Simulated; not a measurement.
Zinc-blende HgS (metastable phase): band gap by level of theory

No measured value is used here.

| level (code) | value (eV) | cell (Å³/atom) |
|---|---|---|
| LDA+SOC | 0.04 (indirect) | 24.91 |
| PBE+SOC | 0.04 (indirect) | 24.91 |
| RPBE | 0.00 | 24.91 |
| PBE-D3(BJ) | 0.00 | 25.86 |
| rVV10 | 0.00 | 27.17 |
| HSE06-D3(BJ) | 0.43 | 24.94 |
| LC-ωPBE | 5.02 | 24.72 |
| Hartree–Fock | 6.53 | 24.91 |

Computed values are for a static lattice. Spin–orbit coupling is included only where a level's name says +SOC; with heavier elements it mostly lowers gaps and can invert bands. A gap of zero means that the bands touch or overlap; how far they overlap is not shown.  Values are at the measured cell; PBE-D3(BJ) at the level's own equilibrium cell; rVV10 at the level's own equilibrium cell; HSE06-D3(BJ) at the level's own equilibrium cell; LC-ωPBE at the level's own relaxed cell. Cutoffs and k meshes differ between the levels. The program's density-functional and Hartree–Fock values are scalar-relativistic unless marked +SOC, with PAW data made under PBE.

The program is an electronic-structure code.
